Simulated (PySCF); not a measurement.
# C₅H₉N: runs on many settings, part 2 of 2

PySCF 2.14.0. Atoms count from 0.

## 6. J couplings: OPBE/6-31G*

The job: settings as JSON, then the geometry in Å.

```
{"job": {"kind": "j", "xc": "OPBE", "basis": "6-31G*", "scf": {"aux": "def2-qzvpp-jkfit"}}, "charge": 0, "multiplicity": 1}
C      1.844614     0.712538     0.463758
C      1.387520    -0.496264     0.178458
C      0.324131    -0.829505    -0.790207
N     -0.359570     0.154312    -1.605910
C     -1.110300    -0.480436    -0.550129
C     -1.553632     0.279658     0.673268
H      2.625407     0.862496     1.189162
H      1.479342     1.606088    -0.018122
H      1.807653    -1.360664     0.676664
H      0.500841    -1.764610    -1.315166
H     -0.094684     1.110642    -1.391095
H     -1.846434    -1.189109    -0.920231
H     -2.389993     0.931782     0.424194
H     -1.877236    -0.414887     1.446223
H     -0.742073     0.885949     1.071114
```

With the program's defaults for keys left out, this is: OPBE/6-31G* indirect spin-spin coupling, non-relativistic, gas phase.

Log:

```text
final grid: 115384 points
cycle   1  E = -250.4559129804  dE =  5.869e-01  |g| = 5.085e-01  |ddm| = 3.542e+00
cycle   2  E = -250.4160934067  dE =  3.982e-02  |g| = 6.453e-01  |ddm| = 1.415e+00
cycle   3  E = -250.5276599746  dE = -1.116e-01  |g| = 7.410e-02  |ddm| = 8.069e-01
cycle   4  E = -250.5285977966  dE = -9.378e-04  |g| = 3.679e-02  |ddm| = 1.021e-01
cycle   5  E = -250.5289034417  dE = -3.056e-04  |g| = 9.570e-03  |ddm| = 4.309e-02
cycle   6  E = -250.5289180913  dE = -1.465e-05  |g| = 5.567e-03  |ddm| = 1.315e-02
cycle   7  E = -250.5289267082  dE = -8.617e-06  |g| = 9.625e-04  |ddm| = 6.417e-03
cycle   8  E = -250.5289269830  dE = -2.748e-07  |g| = 1.183e-04  |ddm| = 1.362e-03
cycle   9  E = -250.5289269861  dE = -3.055e-09  |g| = 6.092e-05  |ddm| = 2.057e-04
cycle  10  E = -250.5289269870  dE = -9.770e-10  |g| = 9.959e-06  |ddm| = 7.881e-05
converged SCF energy = -250.5289269870

Indirect spin-spin couplings (Hz)
  i      j    bonds     total        FC       PSO       DSO        SD
  0 C    1 C    1     82.049    89.414    -7.527     0.162         -
  0 C    2 C    2     -2.744    -2.472    -0.246    -0.026         -
  0 C    3 N    3      0.228     0.048     0.100     0.003     0.077
  0 C    4 C    3      2.849     2.820     0.061    -0.032         -
  0 C    6 H    1    155.625   154.702     0.240     0.682         -
  0 C    7 H    1    150.297   149.286     0.245     0.766         -
  0 C    8 H    2     -2.760    -1.175    -1.073    -0.512         -
  0 C    9 H    3      5.627     5.869     0.230    -0.473         -
  0 C   10 H    4     -0.805    -0.825    -0.298     0.318         -
  0 C   11 H    4      1.349     1.486     0.264    -0.401         -
  0 C   14 H    5      0.554     0.327    -0.194     0.421         -
  1 C    2 C    1     64.764    66.173    -1.683     0.275         -
  1 C    3 N    2      0.593     0.502     0.118     0.010    -0.037
  1 C    4 C    2     -2.526    -2.457    -0.073     0.005         -
  1 C    5 C    3      0.825     0.879    -0.076     0.023         -
  1 C    6 H    2     -3.208    -1.524    -1.187    -0.497         -
  1 C    7 H    2     -4.105    -2.342    -1.301    -0.461         -
  1 C    8 H    1    147.754   146.790     0.019     0.944         -
  1 C    9 H    2     -0.023     0.279    -0.187    -0.115         -
  1 C   10 H    3      4.889     5.099    -0.273     0.063         -
  1 C   11 H    3      0.133     0.288     0.236    -0.391         -
  1 C   12 H    4     -0.274    -0.174     0.178    -0.279         -
  1 C   13 H    4     -0.166    -0.189     0.042    -0.020         -
  2 C    3 N    1      5.500     5.347     0.224    -0.095     0.023
  2 C    4 C    1     27.093    27.260    -0.429     0.263         -
  2 C    5 C    2     -0.480    -0.465    -0.003    -0.012         -
  2 C    6 H    3      9.837    10.113     0.151    -0.427         -
  2 C    7 H    3      5.971     6.058    -0.104     0.018         -
  2 C    8 H    2      4.700     4.944    -0.173    -0.071         -
  2 C    9 H    1    165.531   164.185     0.151     1.195         -
  2 C   10 H    2     -1.631    -1.711     0.411    -0.330         -
  2 C   11 H    2     -1.863    -1.879     0.211    -0.195         -
  2 C   12 H    3      6.857     7.059     0.217    -0.419         -
  2 C   13 H    3      0.370     0.445     0.086    -0.160         -
  2 C   14 H    3      2.081     2.010    -0.032     0.102         -
  3 N    4 C    1      5.740     5.317     0.449    -0.092     0.065
  3 N    5 C    2      0.798     0.642     0.152     0.014    -0.009
  3 N    6 H    4     -0.190    -0.262    -0.054     0.139    -0.012
  3 N    7 H    4     -0.381    -0.330     0.025    -0.088     0.012
  3 N    8 H    3     -0.381    -0.521    -0.041     0.199    -0.017
  3 N    9 H    2     -6.107    -5.988    -0.290     0.090     0.081
  3 N   10 H    1    -57.095   -54.698    -1.811    -0.423    -0.164
  3 N   11 H    2     -6.412    -6.325    -0.241     0.095     0.059
  3 N   12 H    3     -0.218    -0.228    -0.030     0.051    -0.011
  3 N   13 H    3     -0.972    -1.112    -0.046     0.199    -0.013
  3 N   14 H    3     -0.445    -0.494    -0.014     0.017     0.046
  4 C    5 C    1     50.892    51.387    -0.727     0.231         -
  4 C    6 H    4     -1.942    -1.821     0.192    -0.312         -
  4 C    7 H    4     -1.648    -1.647     0.038    -0.039         -
  4 C    8 H    3      0.652     0.759     0.135    -0.242         -
  4 C    9 H    2     -2.907    -2.954     0.240    -0.193         -
  4 C   10 H    2     -1.815    -1.713     0.248    -0.351         -
  4 C   11 H    1    167.627   166.426     0.042     1.158         -
  4 C   12 H    2     -3.977    -3.923    -0.006    -0.048         -
  4 C   13 H    2     -3.908    -3.862    -0.009    -0.037         -
  4 C   14 H    2     -5.623    -5.633     0.044    -0.034         -
  5 C    7 H    5      0.274     0.257    -0.068     0.085         -
  5 C    8 H    4     -0.247    -0.173     0.082    -0.156         -
  5 C    9 H    3      0.130     0.279     0.290    -0.438         -
  5 C   10 H    3      5.169     5.116    -0.035     0.088         -
  5 C   11 H    2      4.063     4.171     0.115    -0.223         -
  5 C   12 H    1    133.124   131.449     0.953     0.722         -
  5 C   13 H    1    130.410   128.762     0.926     0.722         -
  5 C   14 H    1    133.455   131.896     0.756     0.802         -
  6 H    7 H    2     -5.823    -4.599     1.987    -3.211         -
  6 H    8 H    3     10.536    11.221    -0.088    -0.596         -
  6 H    9 H    4     -1.886    -1.170     0.958    -1.674         -
  6 H   10 H    5     -0.334     0.080     0.434    -0.848         -
  6 H   11 H    5     -0.225     0.361     0.902    -1.488         -
  6 H   12 H    6     -0.567    -0.138     0.574    -1.003         -
  6 H   13 H    6     -0.417    -0.088     0.374    -0.703         -
  7 H    8 H    3     15.614    17.399     1.418    -3.202         -
  7 H    9 H    4     -2.620    -1.900     0.918    -1.638         -
  7 H   10 H    5      1.053    -0.378    -2.193     3.625         -
  7 H   11 H    5     -0.456     0.074     0.886    -1.416         -
  7 H   12 H    6     -0.279    -0.157     0.065    -0.188         -
  7 H   13 H    6     -0.420    -0.061     0.439    -0.798         -
  7 H   14 H    6      0.458    -0.271    -1.177     1.906         -
  8 H    9 H    3      3.438     3.543    -0.151     0.045         -
  8 H   10 H    4     -1.391    -0.568     1.027    -1.851         -
  8 H   11 H    4     -0.572    -0.090     0.720    -1.202         -
  8 H   12 H    5     -0.593    -0.039     0.846    -1.400         -
  8 H   14 H    5     -0.183     0.032     0.191    -0.406         -
  9 H   10 H    3      6.458     7.676     2.105    -3.324         -
  9 H   11 H    3      4.334     4.396    -0.137     0.076         -
  9 H   12 H    4     -0.392     0.291     1.177    -1.860         -
  9 H   13 H    4     -0.224     0.256     0.658    -1.138         -
  9 H   14 H    4     -1.027    -0.366     1.069    -1.730         -
 10 H   11 H    3      6.465     7.733     2.069    -3.337         -
 10 H   12 H    4     -0.437    -0.386    -0.286     0.235         -
 10 H   13 H    4     -1.814    -1.097     0.996    -1.712         -
 11 H   12 H    3      1.321     1.762     0.245    -0.686         -
 11 H   13 H    3      1.671     1.969     0.032    -0.330         -
 11 H   14 H    3      8.872    10.026     1.595    -2.748         -
 12 H   13 H    2    -17.898   -16.852     1.492    -2.537         -
 12 H   14 H    2    -17.215   -16.187     1.311    -2.339         -
 13 H   14 H    2    -18.411   -17.362     1.247    -2.297         -
```

Run time: 12 s. Hardware: 1 thread of AMD EPYC 7B13, shared host; peak memory 0.49 GiB.

The basis is not made for couplings: without tight functions at the nuclei these values are rough.

Beyond four bonds or across contacts, the largest of 1 Hz or more: H7–H10 1.1 Hz.

A choice of the couplings up to four bonds, sorted by the number of bonds, with means over like pairs; isotopes 13C, 1H, 15N:

| pair | bonds | J (Hz) | Fermi contact (Hz) | dihedral (°) |
| --- | --- | --- | --- | --- |
| C4–H11 | 1 | 167.6 | 166.4 | – |
| C2–H9 | 1 | 165.5 | 164.2 | – |
| C0–H6 | 1 | 155.6 | 154.7 | – |
| C0–H7 | 1 | 150.3 | 149.3 | – |
| C1–H8 | 1 | 147.8 | 146.8 | – |
| C5–H12 | 1 | 132.3 | 130.7 | – |
| C0–C1 | 1 | 82.0 | 89.4 | – |
| C1–C2 | 1 | 64.8 | 66.2 | – |
| N3–H10 | 1 | -57.1 | -54.7 | – |
| H12–H13 | 2 | -17.8 | -16.8 | – |
| N3–H11 | 2 | -6.4 | -6.3 | – |
| N3–H9 | 2 | -6.1 | -6.0 | – |
| H6–H7 | 2 | -5.8 | -4.6 | – |
| C2–H8 | 2 | 4.7 | 4.9 | – |
| C4–H12 | 2 | -4.5 | -4.5 | – |
| C1–H7 | 2 | -4.1 | -2.3 | – |
| C5–H11 | 2 | 4.1 | 4.2 | – |
| C1–H6 | 2 | -3.2 | -1.5 | – |
| H7–H8 | 3 | 15.6 | 17.4 | 179 |
| H6–H8 | 3 | 10.5 | 11.2 | 0 |
| C2–H6 | 3 | 9.8 | 10.1 | 180 |
| H10–H11 | 3 | 6.5 | 7.7 | 147 |
| H9–H10 | 3 | 6.5 | 7.7 | -148 |
| C2–H7 | 3 | 6.0 | 6.1 | -1 |
| C0–H9 | 3 | 5.6 | 5.9 | 144 |
| C5–H10 | 3 | 5.2 | 5.1 | 6 |
| C1–H10 | 3 | 4.9 | 5.1 | -5 |
| H7–H9 | 4 | -2.6 | -1.9 | – |
| C4–H6 | 4 | -1.9 | -1.8 | – |
| H6–H9 | 4 | -1.9 | -1.2 | – |
| C4–H7 | 4 | -1.6 | -1.6 | – |
| H8–H10 | 4 | -1.4 | -0.6 | – |
| C0–H11 | 4 | 1.3 | 1.5 | – |

The spin-dipole term was solved for some atoms only; pairs without it lack that part.

Quadrupole couplings from the field gradients of the same density:

| atom | isotope | eQq/h (MHz) | η |
| --- | --- | --- | --- |
| N3 | 14N | -3.593 | 0.72 |

Shifts (PBE0/pcSseg-1, scaled to CDCl3 for protons on carbon, raw for the others) and these couplings together give the proton spectrum at 300 MHz below.

¹H NMR δ 6.27 (m, 1H), 5.25 (ddd, J = 10.5, 5.8, 1.9 Hz, 1H), 4.53 (ddd, J = 15.6, 5.8, 2.6 Hz, 1H), 2.46 (m, 1H), 2.05 (quint, J = 4.0 Hz, 1H), 1.07 (d, J = 4.0 Hz, 3H), -0.07 (br s, 1H).

## 7. Side by side: NMR shifts

Shifts (ppm) of some atoms, chosen among heavy atoms and hydrogens apart, with basis size and wall time:

| run | C1 | C0 | C2 | C4 | H11 | H10 | N3 | functions | time |
| --- | --- | --- | --- | --- | --- | --- | --- | --- | --- |
| PBE0/pcSseg-1 | 144.0 | 117.3 | 38.2 | 35.9 | 2.07 | -0.07 | 41.7 | 147 | 16 s |
| BP86/6-31G | 127.6 | 104.0 | 37.4 | 37.0 | 2.62 | 0.41 | 35.6 | 72 | 11 s |

## 8. Comparing the runs: electronic excitations

Excitations and ground-state properties, with basis size and wall time:

| run | lowest singlet (eV) | brightest (eV) | f | gap (eV) | α (Å³) | μ (D) | functions | time |
| --- | --- | --- | --- | --- | --- | --- | --- | --- |
| PBE0/def2-SVPD | 5.72 | 5.72 | 0.123 | 6.68 | 9.87 | 1.57 | 192 | 22 s |
| B3LYP/def2-SVPD | 5.59 | 5.59 | 0.126 | 6.22 | 9.98 | 1.58 | 192 | 17 s |

## 9. Outcome

The summary covers parts 1 to 2.

```
                                                              quantity                                          value
                                ¹³C shifts against TMS (PBE0/pcSseg-1)             144.0, 117.3, 38.2, 35.9, 15.0 ppm
¹H shifts against TMS (PBE0/pcSseg-1, means over atoms taken as alike)  6.53, 5.46, 4.69, 2.50, 2.07, 1.02, -0.07 ppm
                                ¹⁵N shifts against NH3 (PBE0/pcSseg-1)                                       41.7 ppm
                                       lowest singlet (PBE0/def2-SVPD)                    5.72 eV (217 nm), f = 0.123
                                                        lowest triplet                                        4.19 eV
                           largest coupling of the table (OPBE/6-31G*)                       ¹J(C,H) C4–H11, 167.6 Hz
                                              range of the shift of C1                             127.6 to 144.0 ppm
                                           range of the lowest singlet                                5.59 to 5.72 eV
```

Single values in the summary come from the first sound run of each kind (PBE0/pcSseg-1; PBE0/def2-SVPD; OPBE/6-31G*), which need not be the best level. C1 (alkene CH) lies farthest downfield among carbon, at 144.0 ppm; as expected for a trigonal carbon in a double bond. H8 (hydrogen on an alkene CH) lies farthest downfield among hydrogen, at 6.53 ppm; a vinylic proton, deshielded by the sp2 carbon and the C=C anisotropy. The lowest singlet, at 5.72 eV, is HOMO→LUMO 0.94 and is bright. The lowest triplet lies 1.53 eV below the lowest singlet (triplets in Tamm-Dancoff, singlets in full TDDFT). In the run at OPBE/6-31G*, the largest coupling of the table is C4–H11, 167.6 Hz, of which the Fermi-contact term gives 166.4 Hz. Couplings across rotatable bonds belong to this one conformer; where others are populated, the observed values are averages. The lowest singlet runs from 5.59 eV (B3LYP/def2-SVPD) to 5.72 eV (PBE0/def2-SVPD), while the orbital gap spans 6.22 to 6.68 eV: the excitation energy moves far less from run to run than the orbital gap does. Some runs use the Tamm-Dancoff approximation and others full TDDFT, which shifts states apart from functional and basis. The lowest state need not be the same one in every run. The runs solved for a few states only, so the brightest column depends on that window. Couplings from bases without tight functions are rough.
